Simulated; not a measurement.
Born–Oppenheimer molecular dynamics of C3H5ClO (10 atoms, charge 0, multiplicity 1). It starts at the highest image of a converged band. Of that band: Neighbouring images differ by up to 4.2 eV, so the band resolves the path poorly. A vibrational analysis at the climbing image gives one clearly imaginary mode, 3572i cm⁻¹: a first-order saddle point. Another band between the same ends, with other settings, climbed to 3.16 eV only, so this may not be the lowest route.

Method: RKS PBE-D4/STO-3G.

```yaml
ensemble: NVE (velocity Verlet)
time_step: 0.5 fs
steps_asked: 200
starting_velocities_drawn_for: 100 K
seed: 9754
```

Frames 0.5 fs apart, positions in Å.

Velocities at 0.0 fs (Å/ps):

```
C 1.41 -0.55 -2.06
C -2.34 -1.55 -0.30
O 2.82 -3.31 1.41
C -3.02 0.47 -0.28
Cl -0.11 0.70 -0.19
H -1.96 -1.03 9.19
H 8.48 -2.18 -5.58
H -10.19 16.21 5.90
H 2.72 23.51 3.37
H 7.33 10.57 3.00
```

```xyz
10
Properties=species:S:1:pos:R:3 time_fs=0.0 energy_less_start_eV=0.000 T=100
C -0.459 -0.158 1.123
C 0.165 -0.358 -0.198
O 1.221 -1.215 -0.416
C 0.167 0.937 -0.987
Cl -1.519 1.377 -1.615
H -1.518 0.145 1.071
H -0.233 -0.892 1.913
H 1.239 -1.829 0.425
H 0.153 1.018 0.537
H 0.866 0.923 -1.850
10
Properties=species:S:1:pos:R:3 time_fs=0.5 energy_less_start_eV=0.001 T=99
C -0.458 -0.158 1.122
C 0.164 -0.359 -0.198
O 1.223 -1.217 -0.415
C 0.165 0.937 -0.987
Cl -1.519 1.377 -1.616
H -1.518 0.145 1.075
H -0.229 -0.893 1.910
H 1.234 -1.821 0.428
H 0.155 1.030 0.539
H 0.870 0.928 -1.849
10
Properties=species:S:1:pos:R:3 time_fs=1.0 energy_less_start_eV=0.004 T=97
C -0.458 -0.158 1.121
C 0.163 -0.360 -0.198
O 1.224 -1.218 -0.415
C 0.164 0.937 -0.987
Cl -1.519 1.377 -1.616
H -1.519 0.144 1.080
H -0.224 -0.894 1.907
H 1.229 -1.813 0.431
H 0.156 1.042 0.540
H 0.873 0.934 -1.847
10
Properties=species:S:1:pos:R:3 time_fs=1.5 energy_less_start_eV=0.005 T=95
C -0.457 -0.159 1.120
C 0.161 -0.360 -0.198
O 1.226 -1.220 -0.414
C 0.162 0.938 -0.987
Cl -1.519 1.378 -1.616
H -1.520 0.144 1.084
H -0.220 -0.895 1.905
H 1.224 -1.806 0.435
H 0.158 1.054 0.539
H 0.877 0.939 -1.845
10
Properties=species:S:1:pos:R:3 time_fs=2.0 energy_less_start_eV=0.002 T=99
C -0.456 -0.159 1.119
C 0.160 -0.361 -0.198
O 1.227 -1.221 -0.413
C 0.161 0.938 -0.987
Cl -1.519 1.378 -1.616
H -1.520 0.144 1.089
H -0.216 -0.897 1.902
H 1.219 -1.799 0.440
H 0.160 1.066 0.536
H 0.880 0.944 -1.843
10
Properties=species:S:1:pos:R:3 time_fs=2.5 energy_less_start_eV=-0.015 T=116
C -0.456 -0.160 1.118
C 0.159 -0.362 -0.198
O 1.228 -1.223 -0.413
C 0.159 0.939 -0.987
Cl -1.519 1.379 -1.616
H -1.520 0.144 1.093
H -0.212 -0.898 1.899
H 1.215 -1.794 0.445
H 0.162 1.079 0.529
H 0.882 0.950 -1.840
10
Properties=species:S:1:pos:R:3 time_fs=3.0 energy_less_start_eV=-0.055 T=156
C -0.455 -0.160 1.117
C 0.158 -0.363 -0.198
O 1.229 -1.224 -0.412
C 0.158 0.939 -0.986
Cl -1.520 1.379 -1.616
H -1.519 0.144 1.098
H -0.209 -0.900 1.897
H 1.211 -1.790 0.451
H 0.166 1.093 0.517
H 0.884 0.955 -1.837
10
Properties=species:S:1:pos:R:3 time_fs=3.5 energy_less_start_eV=-0.133 T=232
C -0.455 -0.162 1.116
C 0.157 -0.364 -0.197
O 1.230 -1.225 -0.411
C 0.157 0.940 -0.986
Cl -1.520 1.379 -1.616
H -1.518 0.145 1.103
H -0.206 -0.903 1.894
H 1.207 -1.788 0.458
H 0.170 1.109 0.499
H 0.886 0.960 -1.833
10
Properties=species:S:1:pos:R:3 time_fs=4.0 energy_less_start_eV=-0.264 T=359
C -0.454 -0.163 1.115
C 0.156 -0.365 -0.196
O 1.231 -1.227 -0.411
C 0.155 0.941 -0.985
Cl -1.520 1.379 -1.616
H -1.515 0.147 1.107
H -0.203 -0.905 1.892
H 1.204 -1.786 0.464
H 0.175 1.129 0.474
H 0.888 0.966 -1.828
10
Properties=species:S:1:pos:R:3 time_fs=4.5 energy_less_start_eV=-0.463 T=552
C -0.453 -0.165 1.113
C 0.155 -0.366 -0.195
O 1.232 -1.228 -0.410
C 0.154 0.943 -0.983
Cl -1.520 1.380 -1.617
H -1.512 0.150 1.112
H -0.201 -0.909 1.890
H 1.202 -1.784 0.471
H 0.182 1.152 0.439
H 0.890 0.972 -1.822
10
Properties=species:S:1:pos:R:3 time_fs=5.0 energy_less_start_eV=-0.742 T=822
C -0.453 -0.167 1.112
C 0.154 -0.368 -0.193
O 1.233 -1.229 -0.410
C 0.153 0.944 -0.982
Cl -1.520 1.380 -1.617
H -1.509 0.154 1.117
H -0.200 -0.912 1.887
H 1.200 -1.784 0.477
H 0.191 1.179 0.395
H 0.892 0.979 -1.815
10
Properties=species:S:1:pos:R:3 time_fs=5.5 energy_less_start_eV=-1.110 T=1178
C -0.452 -0.170 1.110
C 0.152 -0.370 -0.190
O 1.234 -1.230 -0.409
C 0.151 0.946 -0.979
Cl -1.520 1.380 -1.617
H -1.505 0.160 1.122
H -0.198 -0.916 1.885
H 1.198 -1.784 0.482
H 0.201 1.212 0.340
H 0.894 0.987 -1.808
```

Of the whole run (100 fs, mean temperature of the second half 2115 K): The conserved energy wandered by up to 5.4 meV per atom (net -0.2 meV per atom), which is poor conservation. The kinetic energy rose, since the run started high on the potential surface and went downhill. A run of 0.1 ps of so small a system gives no equilibrium averages. The orbitals stay closed-shell, which can raise the energy where a bond breaks towards radicals; this wasn't checked here. Limits of this set-up: minimal basis.

Time of the run: 11 min on 1 thread of Intel(R) Xeon(R) Platinum 8259CL CPU @ 2.50GHz (Skylake/Cascade Lake) (shared host), peak memory 0.1 GiB.
